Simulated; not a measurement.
## Molecular dynamics of BH3O

The input (input.yaml):

```yaml
crystal:
  periodic: [false, false, false]
  atoms:
    - { symbol: B, position_ang: [0.040296, 0.204819, -0.316948] }
    - { symbol: H, position_ang: [0.206251, 0.127233, 1.105833] }
    - { symbol: O, position_ang: [-0.464993, -0.928689, -0.705403] }
    - { symbol: H, position_ang: [-0.188653, -0.686719, 0.63111] }
    - { symbol: H, position_ang: [0.4071, 1.283357, -0.71459] }
magnetization:
  spin_polarized: true
basis:
  gaussian: { orbitals: "6-31G*" }
hamiltonian:
  xc: pbe
  dispersion: d4
md:
  timestep: 0.5
  n_steps: 200
  ensemble: nve
  temperature: 300.0
  initial_velocities: maxwell_boltzmann
  seed: 11159
```

Launched with:

```bash
$ dft run input.yaml --threads 1 --pin off --max-ram 2048MiB --backend cpu --events-out ev --progress --plain --runs-dir out
```

It starts at the highest image of a converged band. Of that band: Neighbouring images differ by up to 1.7 eV, so the band resolves the path poorly. A vibrational analysis at the climbing image gives one clearly imaginary mode, 1677i cm⁻¹: a first-order saddle point.

Output, in part (step lines, the closing report, with atoms numbered from 0):

```
md step     0: t =     0.00 fs  T =   300.0 K  F+E_penalty+E_count = -2766.87210441 eV  E_kin = 0.116334 eV  conserved = -2766.75577041 eV  (26 SCF iters)
md step     1: t =     0.50 fs  T =   296.4 K  F+E_penalty+E_count = -2766.87070337 eV  E_kin = 0.114935 eV  conserved = -2766.75576868 eV  (29 SCF iters)
md step     2: t =     1.00 fs  T =   284.3 K  F+E_penalty+E_count = -2766.86597678 eV  E_kin = 0.110228 eV  conserved = -2766.75574853 eV  (29 SCF iters)
md step     3: t =     1.50 fs  T =   264.5 K  F+E_penalty+E_count = -2766.85826569 eV  E_kin = 0.102554 eV  conserved = -2766.75571123 eV  (29 SCF iters)
md step     4: t =     2.00 fs  T =   238.6 K  F+E_penalty+E_count = -2766.84818141 eV  E_kin = 0.092521 eV  conserved = -2766.75566034 eV  (29 SCF iters)
md step     5: t =     2.50 fs  T =   208.7 K  F+E_penalty+E_count = -2766.83654759 eV  E_kin = 0.080946 eV  conserved = -2766.75560131 eV  (29 SCF iters)
md step     6: t =     3.00 fs  T =   177.3 K  F+E_penalty+E_count = -2766.82431243 eV  E_kin = 0.068772 eV  conserved = -2766.75554077 eV  (29 SCF iters)
md step     7: t =     3.50 fs  T =   146.9 K  F+E_penalty+E_count = -2766.81244268 eV  E_kin = 0.056957 eV  conserved = -2766.75548564 eV  (29 SCF iters)
[... lines left out ...]
Total energy: -2768.53792848 eV, -101.7418922894 hartree
Atom 0 at    -0.171152    -0.099992    -0.904012 Å, force     1.281577     2.344616     0.729177 eV/Å
Atom 1 at     2.357560     2.482909    10.221457 Å, force    -0.202704     0.543070    -0.205107 eV/Å
Atom 2 at    -0.630601    -1.004763    -1.511253 Å, force    -1.417410    -2.685178    -1.302199 eV/Å
Atom 3 at     2.599502     1.834784    10.466355 Å, force     0.202700    -0.543065     0.205094 eV/Å
Atom 4 at     0.363790     0.882486    -0.579199 Å, force     0.135838     0.340558     0.573035 eV/Å
Dipole moment:     0.176610     0.348244     0.237482 e Å
```

The steps, from the saved trajectory:

```tsv
time (fs)	T (K)	potential energy less start (eV)	conserved less start (meV/atom)
0.0	300	0.000	0.00
3.0	177	0.048	0.05
6.0	68	0.090	0.07
9.0	137	0.063	0.05
12.0	352	-0.020	0.12
15.0	1111	-0.314	0.06
18.0	2574	-0.883	-0.11
21.0	3723	-1.328	-0.10
24.0	4175	-1.503	0.01
27.0	4715	-1.713	-0.19
30.0	4678	-1.698	-0.10
33.0	4314	-1.556	0.14
36.0	4449	-1.609	0.06
39.0	4606	-1.671	-0.13
42.0	4454	-1.611	-0.01
45.0	4762	-1.731	-0.08
48.0	4787	-1.740	0.02
51.0	4435	-1.603	0.12
54.0	4546	-1.647	-0.08
57.0	4679	-1.699	-0.22
60.0	4267	-1.538	0.13
63.0	4463	-1.614	0.08
66.0	4749	-1.726	-0.09
69.0	4512	-1.634	-0.04
72.0	4602	-1.669	-0.06
75.0	4815	-1.751	-0.06
78.0	4445	-1.607	0.11
81.0	4370	-1.578	0.02
84.0	4630	-1.680	-0.20
87.0	4400	-1.590	0.00
90.0	4432	-1.602	0.13
93.0	4835	-1.759	-0.06
96.0	4736	-1.721	-0.08
99.0	4547	-1.647	-0.02
```

All steps were run. The conserved energy stayed within 0.26 meV per atom of its start (net change -0.09 meV per atom), so the integration is sound. The system heated up, since it started high on the potential surface and ran downhill. A run of 0.1 ps of so small a system gives no equilibrium averages. The orbitals stay closed-shell, which can raise the energy where a bond breaks towards radicals; this wasn't checked here.

The step under study would form H2–H4 and break B1–H2, O3–H4. These pairs go: H2–H4 1.02 → 0.73 Å, B1–H2 1.43 → 11.70 Å, O3–H4 1.39 → 12.73 Å. In the last frame they stand as after the step (other bonds may differ from the relaxed reactants and products). Also parted: B1–H4 1.32 → 11.86 Å. It ends as BHO + H2. Pairs count as bonded within 1.25 times the sum of covalent radii (0.12 Å more for H–H).

Last frame:

```xyz
5
Properties=species:S:1:pos:R:3
B -0.171 -0.100 -0.904
H 2.358 2.483 10.222
O -0.631 -1.005 -1.511
H 2.599 1.835 10.466
H 0.364 0.882 -0.579
```

Time of the run: 3.8 min on 1 CPU thread of a shared host.
